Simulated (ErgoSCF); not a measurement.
# C2H3N (SMILES C=C[N]): a chain of runs

We compute a series of 9 runs (UKT2/def2-SVP, UHF/def2-SVP) of C2H3N. 

The results are computed with ErgoSCF 3.8.

## 1. The structure to begin with

C2H3N: 6 atoms, total charge 0, spin state triplet. As SMILES, `C=C[N]`. The coordinates come from a GFN2-xTB relaxation.

Bond lengths: C1–C2 1.391 Å, C2–N3 1.261 Å, C1–H4 1.075 Å, C1–H5 1.074 Å, C2–H6 1.103 Å. Angles: C1–C2–N3 128.2°, C1–C2–H6 115.5°, N3–C2–H6 116.3°, C2–C1–H4 119.7°, C2–C1–H5 121.3°, H4–C1–H5 119.0°.

## 2. The energy at UKT2/def2-SVP (run 1)

mol.xyz

```xyz
6
C2H3N
C     -0.445500    -0.098960    -0.560660
C      0.413230     0.095320     0.516630
N      0.920770    -0.774650     1.274960
H     -0.747290    -1.095800    -0.827230
H     -0.816850     0.729400    -1.134860
H      0.675640     1.144680     0.731170
```

job.ego

```
set_nthreads("env")
scf.use_diagonalization = 1
scf.output_mulliken_pop = 1
scf.convergence_threshold = 1e-05
tmpdir = "."
basis = "def2-SVP"
spin_polarization = 2
scf.max_number_of_iterations = 70
molecule "mol.xyz"
run "KT2"
```

The basis set def2-SVP is read from a file made from the Basis Set Exchange's data (not shown).

The run is started by

```sh
ergo < job.ego
```

Standard output:

```text
INMA ERGO version 3.8
[... 26 lines left out ...]
INSC nuclearEnergy, energy_2el, energy = 58.886401, 77.213856, -50.597552
[... 75 lines left out ...]
INSC nuclearEnergy, energy_2el, energy = 58.886401, 101.205442, -134.711324
[... 75 lines left out ...]
INSC nuclearEnergy, energy_2el, energy = 58.886401, 100.590706, -134.804332
[... 71 lines left out ...]
INSC nuclearEnergy, energy_2el, energy = 58.886401, 100.565241, -134.804397
[... 9 lines left out ...]
INSC SCF: dipole_moment_z [atomic units] =      -0.60823095
[... 14 lines left out ...]
INSC Sum of Mulliken atomic spin densities:       2.0000000
```

Run time: 13 s. Hardware: 1 thread of Arm Neoverse N1, shared host; peak memory 0.26 GiB.

## 3. A single-point energy at UKT2/def2-SVP (run 2)

mol.xyz is that of step 2.

Edit job.ego of step 2 so:

```diff
@@ -3,3 +3,3 @@
 scf.output_mulliken_pop = 1
-scf.convergence_threshold = 1e-05
+scf.convergence_threshold = 1e-06
 tmpdir = "."
```

The basis set def2-SVP is read from a file made from the Basis Set Exchange's data (not shown).

The run is started by

```sh
ergo < job.ego
```

Standard output:

```text
INMA ERGO version 3.8
[... 75 lines left out ...]
INSC nuclearEnergy, energy_2el, energy = 58.886401, 108.133289, -132.468592
[... 90 lines left out ...]
INSC nuclearEnergy, energy_2el, energy = 58.886401, 100.539685, -134.804056
[... 83 lines left out ...]
INSC nuclearEnergy, energy_2el, energy = 58.886401, 100.565241, -134.804397
[... 21 lines left out ...]
INSC SCF: dipole_moment_z [atomic units] =      -0.60821072
[... 14 lines left out ...]
INSC Sum of Mulliken atomic spin densities:       2.0000000
```

It took 14 s on 1 thread of Arm Neoverse N1, shared host; peak memory 0.28 GiB.

Runs 3 to 8 aren't shown in full; the table further down has their settings and results.

## 4. The singlet: the energy at UHF/def2-SVP (sparse threshold 1e-10) (run 9)

mol.xyz is that of step 3.

run.inp

```
set_nthreads("env")
molecule "mol.xyz"
mat.sparse_threshold = 1e-10
scf.force_unrestricted = 1
scf.output_mulliken_pop = 1
scf.max_number_of_iterations = 70
tmpdir = "."
basis = "def2-SVP"
run "HF"
```

The basis set def2-SVP is read from a file made from the Basis Set Exchange's data (not shown).

The run is started by

```sh
ergo run.inp
```

Standard output:

```text
INMA ERGO version 3.8
[... 49 lines left out ...]
INDE PURIFICATION CONVERGED after 32 iterations
[... 60 lines left out ...]
INSC nuclearEnergy, energy_2el, energy = 58.886401, 103.007994, -131.637865
[... 59 lines left out ...]
INDE PURIFICATION CONVERGED after 28 iterations
[... 57 lines left out ...]
INDE PURIFICATION CONVERGED after 28 iterations
[... 51 lines left out ...]
INSC SCF: dipole_moment_z [atomic units] =       0.08536096
[... 14 lines left out ...]
INSC Sum of Mulliken atomic spin densities:       0.0000000
```

Run time: 92 s. Hardware: 1 thread of Arm Neoverse N1, shared host; peak memory 0.28 GiB.

No converged result was reached.

## 5. The series

```csv
run,level,SCF convergence threshold,solver,integration grid,partner,energy (Eh),dipole moment (D),⟨S²⟩,wall time
1,UKT2/def2-SVP,1e-05,diagonalisation,Turbo,base,-134.804397,2.35,2.036,13 s
2,UKT2/def2-SVP,1e-06,diagonalisation,Turbo,base,-134.804397,2.35,2.036,14 s
3,UKT2/def2-SVP,2e-07,diagonalisation,Turbo,base,-134.804397,2.35,2.036,15 s
4,UHF/def2-SVP (sparse threshold 1e-06),–,purification,–,base,-131.766749,2.45,2.230,30 s
5,UHF/def2-SVP (sparse threshold 1e-06),–,purification,–,other spin,not converged,–,–,92 s
6,UHF/def2-SVP (sparse threshold 1e-08),–,purification,–,base,-131.766749,2.45,2.230,30 s
7,UHF/def2-SVP (sparse threshold 1e-08),–,purification,–,other spin,not converged,–,–,92 s
8,UHF/def2-SVP (sparse threshold 1e-10),–,purification,–,base,-131.766749,2.45,2.230,30 s
9,UHF/def2-SVP (sparse threshold 1e-10),–,purification,–,other spin,not converged,–,–,92 s
```

## 6. Results

```
                          quantity          value
 run 8, UHF/def2-SVP: total energy  -131.76675 Eh
run 8, UHF/def2-SVP: dipole moment         2.45 D
         run 8, UHF/def2-SVP: ⟨S²⟩          2.230
```

**Reading.** The dipole moment runs from 2.35 D (UKT2/def2-SVP) to 2.45 D (UHF/def2-SVP). Spin contamination: run 4 ⟨S²⟩ = 2.23, run 6 ⟨S²⟩ = 2.23, run 8 ⟨S²⟩ = 2.23. All runs together took 6.8 min, the longest 92 s. 3 of the 9 runs gave no usable result.
